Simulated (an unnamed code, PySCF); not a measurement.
Pulling on the Al1–Cl2 bond in AlCl (multiplicity 1 held). Energies count from the point at 2.160 Å.


Restricted levels (R-, RO-) in cc, def2 and unpolarised 6-31G sets keep to the state of the molecule at rest. U- levels take the lowest unrestricted solution at each point, which mixes spins at long bonds. Curves can end on different states.

Correlated levels freeze the cores. Rows in 3-21G carry no dispersion term and start afresh at each structure.

The values were computed with the unnamed code; PySCF for 3-21G rows. Values without a source in brackets are computed.

Energies in eV.

```tsv
R (Å)	R-HF/3-21G	R-PBE/cc-pV(T+d)Z	U-B3LYP/cc-pV(T+d)Z	R-SCS-MP2/cc-pV(T+d)Z	U-SCS-MP2/cc-pV(T+d)Z
1.728	3.42	2.25	2.24	2.25	2.25
1.944	0.83	0.40	0.39	0.37	0.37
2.160	0.00	0.00	0.00	0.00	0.00
2.376	-0.04	0.20	0.20	0.24	0.24
2.592	0.25	0.62	0.62	0.72	0.72
2.916	0.89	1.34	1.34	1.52	1.52
3.240	1.53	2.02	2.02	2.26	2.26
3.780	2.44	2.89	2.91	3.26	3.26
4.320	3.16	3.48	3.53	4.00	4.00
4.968	3.79	3.91	3.92	4.65	5.06
5.832	4.36	4.21	4.17	5.24	5.13
6.913	4.80	4.39	4.31	5.70	5.14
8.641	5.23	4.51	4.41	6.13	5.15
```

Doubts at one or more of the structures used: a restricted determinant that unrestricted orbitals would lower (R-HF/3-21G, R-PBE/cc-pV(T+d)Z, R-SCS-MP2/cc-pV(T+d)Z); a spin-contaminated determinant (U-B3LYP/cc-pV(T+d)Z, U-SCS-MP2/cc-pV(T+d)Z).
